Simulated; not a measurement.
Reaction: C2H4N (SMILES C1C[N]1, doublet) → C2H4N (SMILES [CH]1CN1, doublet)
Each species at its own B3LYP-D3(BJ)/def2-TZVP minimum.

Total energies in hartree. Radicals and triplets start from unrestricted determinants; spin-orbit coupling is neglected. Cores are frozen in correlated methods. No relativity.

```csv
species,HF/cc-pVTZ,CCSD(T)/cc-pVTZ,HF/cc-pVQZ,CCSD(T)/cc-pVQZ,CCSD(T)/cc-pVDZ,CCSDT(Q)/cc-pVDZ
"1: C2H4N (SMILES [N]1CC1, doublet)",-132.47643,-133.03064,-132.48541,-133.06922,-132.89672,-132.89849
"2: C2H4N (SMILES N1C[CH]1, doublet)",-132.44916,-133.01189,-132.45850,-133.05161,-132.87527,-132.87709
```

**Question.** Work out the isomerisation energy (electronic) in kJ/mol: take Hartree-Fock from cc-pVQZ, extrapolate the CCSD(T) correlation energy as X^-3 (X = 3, 4), and add CCSDT(Q) - CCSD(T) in cc-pVDZ. 1 hartree = 2625.5 kJ/mol.

**Answer.** 
Species 1: correlation (64·(-0.58381) - 27·(-0.55421))/37 = -0.60541; step -0.00177; E1 = -132.48541 + (-0.60541) + (-0.00177) = -133.09259
Species 2: correlation (64·(-0.59311) - 27·(-0.56273))/37 = -0.61528; step -0.00182; E2 = -132.45850 + (-0.61528) + (-0.00182) = -133.07560
-1·E1 +1·E2 = 0.01699 hartree = 44.6 kJ/mol.
